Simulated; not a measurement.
Input for the program: R-RI-MP2/aug-cc-pV(T+d)Z on CHN (SMILES C#N) with ghost functions, monomers drawn apart or pushed together. Files ending in .json are basis or fitting sets from the Basis Set Exchange.

Input:
```yaml
crystal:
  periodic: [false, false, false]
  atoms:
    - {symbol: C, position_ang: [0.57626914, 1.53751556, -0.61857918]}
    - {symbol: N, position_ang: [0.60171230, 1.15179999, 0.45781194]}
    - {symbol: H, position_ang: [0.55289692, 1.89771196, -1.62295007]}
basis:
  gaussian:
    orbitals: aug-cc-pV_T+d_Z.json
    fitting: {mean_field: def2-universal-JKFIT, correlation: aug-cc-pVTZ-RIFIT.json}
    ghost_atoms:
      - {symbol: O, position_ang: [0.69855755, 0.24414367, 3.07427436]}
      - {symbol: Si, position_ang: [-0.50285689, -0.80193373, 3.47189275]}
      - {symbol: H, position_ang: [0.71859822, 0.59609205, 2.17307019]}
      - {symbol: H, position_ang: [-1.85152125, -0.19459535, 3.32259628]}
      - {symbol: H, position_ang: [-0.29174448, -1.17082728, 4.88790565]}
      - {symbol: H, position_ang: [-0.47685774, -2.03319309, 2.63922551]}
magnetization: {spin_polarized: false}
correlation: {method: mp2, electrons: outside_noble_gas}
scf: {lower_state_search: off}
```

The log:

```
WARN dft: RAYON_NUM_THREADS=1 ignored (pool sized by the plan → 1); use --threads N
Functional definition: HF
these checks for a lower state are left out or cut short: stability, starts, cluster_reference, orbital_swaps, neighbouring_geometries, increment
integrals: 0.31 GiB planned
447 factors; integrals over basis functions are off by at most 1.1e0 eV
mean field: 0.53 GiB planned
mean field evaluation 1: about -2526.2548 eV, gradient 2.9e1 eV
mean field evaluation 2: about -2527.1482 eV, gradient 2.3e1 eV
mean field evaluation 4: about -2528.2175 eV, gradient 9.1e-1 eV
mean field -2528.22028105 eV, -92.9103816392 hartree, gradient 1.5e-6 eV, S^2 0.000000; 0 other end points of the search recorded, 0 dependent functions left out
2 core orbitals not correlated
695 factors; their error is unknown
reference -2528.22028105 eV, -92.9103816392 hartree; 5, 5 occupied and 301, 301 virtual orbitals, 695 factors
second order -9.49242962 eV of doubles, -0.00000000 eV of singles
Total energy: -2537.71271067 eV, -93.2592219935 hartree
Checks for a lower state left out: stability, starts, cluster_reference, orbital_swaps, neighbouring_geometries, increment
```

The run converged.

Cost: about 2.9 core-seconds (a rough figure).
